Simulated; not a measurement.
## H3MgNO, SMILES [NH2][Mg][OH]: a relaxed scan of one distance, step by step

With the program, Python API.

Notebook, run cell by cell (the value of a cell's last expression is shown):

**Cell 1**
```python
import dft as az
import numpy as np
```

**Cell 2**
```python
geometry_ang = [
    ('N', [-1.1979, 0.0471, -1.1289]),
    ('Mg', [0.2965, -0.44, 0.1478]),
    ('O', [1.7544, -0.9439, 1.3746]),
    ('H', [-0.7952, 0.8436, -1.7766]),
    ('H', [-1.9816, 0.5368, -0.5727]),
    ('H', [1.9659, -0.1077, 1.9095]),
]
mol = az.Crystal.molecule()
for symbol, xyz in geometry_ang:
    mol = mol.atom(symbol, xyz)

job = (
    mol.calculation()
    .basis(gaussian='def2-SVP')
    .functional('b3lyp')
)
symbols = [site.symbol for site in mol.cartesian_sites]
pairs = [(0, 1), (0, 3), (0, 4), (1, 2), (2, 5)]
print('held (A)   E (eV)        ', '  '.join(f'{symbols[i]}{i}-{symbols[j]}{j}' for i, j in pairs))
for length in [1.01, 1.1, 1.19, 1.32, 1.49]:
    summary = job.relax(constraints=[az.DistanceConstraint((0, 3), at=length)], force_tolerance=0.02, max_steps=60).run().report
    xyz = np.array(summary['positions_ang'])
    print(f'{length:6.2f} {summary["free_energy_ev"]:14.5f}  ', '  '.join(f'{np.linalg.norm(xyz[i] - xyz[j]):.3f}' for i, j in pairs))
```
Output:
```text
held (A)   E (eV)         N0-Mg1  N0-H3  N0-H4  Mg1-O2  O2-H5
DeckWarning: relax.constraints: the input's atoms, or those drawn, lie off the distances that are held; a relaxation that starts there is brought onto them ahead of its first SCF, by positions alone, an atom by 4.64e-2 Å at the most. With the symmetry detection on, the symmetry is detected on the input's atoms as so [...]
  1.01    -9027.82978   1.889  1.010  1.018  1.766  0.954
  1.10    -9027.70564   1.887  1.100  1.018  1.769  0.954
  1.19    -9027.37302   1.884  1.190  1.017  1.766  0.953
  1.32    -9026.72995   1.897  1.320  1.019  1.766  0.953
  1.49    -9025.85603   1.923  1.490  1.024  1.766  0.954
```

Total energies depend on the basis set; only differences at equal settings carry meaning. Warnings are shown shortened and without file and line. The energies are electronic: no zero-point or thermal terms, and the basis set is short of its limit. b3lyp holds the VWN-RPA fit, as in Gaussian; the form of ORCA and Turbomole is b3lyp5. Wall time of the script: 2.5 min on 1 thread of Arm Neoverse V2, with other jobs on the host, peak memory 0.2 GiB.
